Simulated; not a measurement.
Relaxation of C$_{3}$H$_{6}$FN (11 atoms, charge 0, multiplicity 1), to a largest force component of 0.02 eV/Å in at most 50 steps.

The calculation used an electronic-structure code, RKS B3LYP-D4/6-31G.

```xyz
11
Properties=species:S:1:pos:R:3
C -0.474 0.549 1.149
C -0.294 0.583 -0.361
C 0.543 -0.573 -0.750
N 0.180 -1.696 -1.137
F 1.906 -0.469 -0.657
H -1.140 1.467 1.423
H 0.453 0.660 1.686
H -0.992 -0.303 1.456
H -0.846 -1.546 -1.210
H 0.220 1.506 -0.645
H 0.902 -2.317 -1.290
```

**Question.** Where does it end, and by what steps?

**Answer.** The run converged. Limits of this set-up: no polarisation functions. After 13 steps the energy has fallen by 3.266 eV; F5 moved furthest, 1.15 Å. The start is strongly strained (largest force component 9 eV/Å).

```csv
step,energy less start (eV),largest force component (eV/Å),accepted
0,0.0000,8.576,yes
1,-1.2020,3.623,yes
2,-1.9501,1.126,yes
3,-2.4011,1.164,yes
4,-2.7866,0.971,yes
5,-3.0397,0.818,yes
6,-3.1768,0.607,yes
7,-3.2208,0.529,yes
8,-3.2416,0.236,yes
9,-3.2463,0.811,yes
10,-3.2533,0.367,yes
11,-3.2653,0.067,yes
12,-3.2656,0.110,yes
13,-3.2663,0.017,yes
```

```xyz
11
Properties=species:S:1:pos:R:3
C -0.583 0.539 1.119
C 0.430 0.616 0.011
C 0.691 -0.391 -0.831
N 0.073 -1.612 -0.968
F 1.728 -0.255 -1.768
H -1.534 1.029 0.859
H -0.210 1.033 2.025
H -0.810 -0.501 1.387
H -0.872 -1.753 -0.659
H 0.970 1.543 -0.142
H 0.574 -2.387 -1.368
```

Whether the end is a true minimum wasn't checked by a vibrational analysis.

Time of the run: 34 s on 1 thread of Arm Neoverse V2, on a shared host, peak memory 0.13 GiB.
